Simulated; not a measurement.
**One shape, several levels: singlet BH3O**

We compute a comparison of 6 runs (HF/STO-3G, B2PLYP/STO-3G, PBE0/STO-3G, SVWN5/STO-3G, BCCD(T)/STO-3G, FCI/STO-3G) of singlet BH3O. 

The results are computed with an electronic-structure code.

1 further run of the same task is left out (set aside as unsound or not needed).

### 1 The molecule

The species is BH3O (5 atoms), meant as a singlet with charge 0. As SMILES of the parent species, `[BH2-]O`. The shape is that of a GFN2-xTB optimisation. That shape belongs to the parent species and isn't relaxed for this state.

Bond lengths: B1–O2 1.527 Å, B1–H3 1.267 Å, B1–H4 1.267 Å, O2–H5 0.963 Å. Angles: B1–O2–H5 108.2°, O2–B1–H3 111.7°, O2–B1–H4 111.8°, H3–B1–H4 109.5°.

### 2 A single-point energy at HF/STO-3G (run 1)

Input file in.yaml:

```yaml
crystal:
  periodic: [false, false, false]
  atoms:
    - {symbol: B, position_ang: [-0.558550, -0.234200, 0.180320]}
    - {symbol: O, position_ang: [0.255120, 1.054670, 0.280220]}
    - {symbol: H, position_ang: [0.033680, -1.207330, 0.735040]}
    - {symbol: H, position_ang: [-0.823360, -0.530130, -1.022660]}
    - {symbol: H, position_ang: [1.093110, 0.916990, -0.172930]}
basis:
  gaussian:
    orbitals: STO-3G
hamiltonian:
  xc: hf
accuracy: high
```

Command:

```
dft run in.yaml --threads 1 --pin off --max-ram 2610MiB --events-out events.jsonl --progress --plain --runs-dir runs
```

The program printed:

```text
Warning: RAYON_NUM_THREADS=1 ignored (pool sized by the plan → 1); use --threads N
Functional definition: HF
  name "HF"
  exchange = exact_x
  correlation = 0
208 factors; integrals over basis functions are off by at most 5.0e-8 eV
mean field evaluation 1: about -2715.5703 eV, gradient 2.4e1 eV
mean field evaluation 2: about -2715.6133 eV, gradient 2.4e1 eV
mean field evaluation 4: about -2717.8063 eV, gradient 1.5e0 eV
mean field evaluation 8: about -2717.8175 eV, gradient 1.5e-4 eV
mean field -2717.81745728 eV, -99.8779493522 hartree, gradient 8.7e-9 eV, S^2 0.000000; 0 other end points of the search recorded, 0 dependent functions left out
reference -2717.81745728 eV, -99.8779493522 hartree; 8, 8 occupied and 5, 5 virtual orbitals, 208 factors
Total energy: -2717.81745728 eV, -99.8779493522 hartree
```

Wall time 0.06 s (1 thread of Arm Neoverse V1, shared host).

### 3 A single-point energy at B2PLYP/STO-3G (run 2)

Input file job.yaml:

```yaml
crystal:
  periodic: [false, false, false]
  atoms:
    - {symbol: B, position_ang: [-0.558550, -0.234200, 0.180320]}
    - {symbol: O, position_ang: [0.255120, 1.054670, 0.280220]}
    - {symbol: H, position_ang: [0.033680, -1.207330, 0.735040]}
    - {symbol: H, position_ang: [-0.823360, -0.530130, -1.022660]}
    - {symbol: H, position_ang: [1.093110, 0.916990, -0.172930]}
basis:
  gaussian: {orbitals: STO-3G}
hamiltonian: {xc: {name: B2PLYP}}
correlation: {frozen_orbitals: {B: 1, H: 0, O: 1}}
accuracy: high
```

Command:

```
dft run job.yaml --threads 1 --pin off --max-ram 2610MiB --events-out events.jsonl --progress --plain --runs-dir runs
```

The program printed:

```text
Warning: RAYON_NUM_THREADS=1 ignored (pool sized by the plan → 1); use --threads N
Functional definition: B2PLYP
  name "B2PLYP"
  parameter a = 0.53
  parameter c = 0.27
  exchange = (1 - a)*b88_x + a*exact_x
  correlation = (1 - c)*lyp_c + c*(mp2_os + mp2_ss)
208 factors; integrals over basis functions are off by at most 5.0e-8 eV
mean field evaluation 1: about -2726.1353 eV, gradient 2.2e1 eV
mean field evaluation 2: about -2726.1315 eV, gradient 2.2e1 eV
mean field evaluation 4: about -2727.8178 eV, gradient 9.6e-1 eV
mean field evaluation 8: about -2727.8211 eV, gradient 1.3e-2 eV
mean field evaluation 16: about -2727.8211 eV, gradient 2.8e-7 eV
mean field -2727.82112216 eV, -100.2455772558 hartree, gradient 3.5e-8 eV, S^2 0.000000; 0 other end points of the search recorded, 0 dependent functions left out
2 core orbitals not correlated: weight in the atoms' cores, before any rotation towards them, 1.000 or more for the frozen orbitals, at most 0.000 for the correlated occupied ones
reference -2727.82113744 eV, -100.2455778175 hartree; 6, 6 occupied and 5, 5 virtual orbitals, 208 factors
second order -2.83596763 eV of doubles, -0.00000000 eV of singles
Total energy: -2728.58684870 eV, -100.2737171873 hartree
```

Wall time 0.95 s (1 thread of Arm Neoverse V1, shared host).

Runs 3 to 5 aren't shown in full; the table further down has their settings and results.

### 4 A single-point energy at FCI/STO-3G (run 6)

Input file molecule.yaml:

```yaml
crystal:
  periodic: [false, false, false]
  atoms:
    - {symbol: B, position_ang: [-0.558550, -0.234200, 0.180320]}
    - {symbol: O, position_ang: [0.255120, 1.054670, 0.280220]}
    - {symbol: H, position_ang: [0.033680, -1.207330, 0.735040]}
    - {symbol: H, position_ang: [-0.823360, -0.530130, -1.022660]}
    - {symbol: H, position_ang: [1.093110, 0.916990, -0.172930]}
basis:
  gaussian: {orbitals: STO-3G}
correlation: {method: fci, frozen_orbitals: {B: 1, H: 0, O: 1}}
accuracy: high
```

Command:

```
dft run molecule.yaml --threads 1 --pin off --max-ram 2610MiB --events-out events.jsonl --progress --plain --runs-dir runs
```

The program printed:

```text
Warning: RAYON_NUM_THREADS=1 ignored (pool sized by the plan → 1); use --threads N
[... 4 set-up lines as earlier in the session ...]
208 factors; integrals over basis functions are off by at most 5.0e-8 eV
mean field evaluation 1: about -2715.5703 eV, gradient 2.4e1 eV
mean field evaluation 2: about -2715.6133 eV, gradient 2.4e1 eV
mean field evaluation 4: about -2717.8063 eV, gradient 1.5e0 eV
mean field evaluation 8: about -2717.8175 eV, gradient 1.5e-4 eV
mean field -2717.81745728 eV, -99.8779493522 hartree, gradient 8.7e-9 eV, S^2 0.000000; 0 other end points of the search recorded, 0 dependent functions left out
2 core orbitals not correlated: weight in the atoms' cores, before any rotation towards them, 1.000 or more for the frozen orbitals, at most 0.000 for the correlated occupied ones
reference -2717.81745728 eV, -99.8779493522 hartree; 6, 6 occupied and 5, 5 virtual orbitals, 208 factors
state -2720.70032307 eV, -99.9838927158 hartree
Total energy: -2720.70032307 eV, -99.9838927158 hartree
```

Run time: 1.2 s. Hardware: 1 thread of Arm Neoverse V1, shared host.

### 5 All runs side by side

| run | level | frozen core orbitals | energy (Eh) | wall time |
| --- | --- | --- | --- | --- |
| 1 | HF/STO-3G | – | -99.877949 | 0.06 s |
| 2 | B2PLYP/STO-3G | 2 | -100.273717 | 0.95 s |
| 3 | PBE0/STO-3G | – | -100.318259 | 0.74 s |
| 4 | SVWN5/STO-3G | – | -99.557486 | 0.56 s |
| 5 | BCCD(T)/STO-3G | 2 | -99.983392 | 0.12 s |
| 6 | FCI/STO-3G | 2 | -99.983893 | 1.2 s |

### 6 Outcome

| quantity | value |
| --- | --- |
| run 6: total energy | -99.98389 Eh |
| run 6: correlation energy (2 core orbitals frozen) | -105.9 mEh |

What this shows: Against full CI in this basis: HF +105.9 mEh; BCCD(T) +0.5 mEh. Totals of different functionals can't be ranked against each other. In runs 1, 2, 3, 4, 5, 6 the basis is minimal, so the values are rough. All runs together took 3.6 s, the longest 1.2 s.
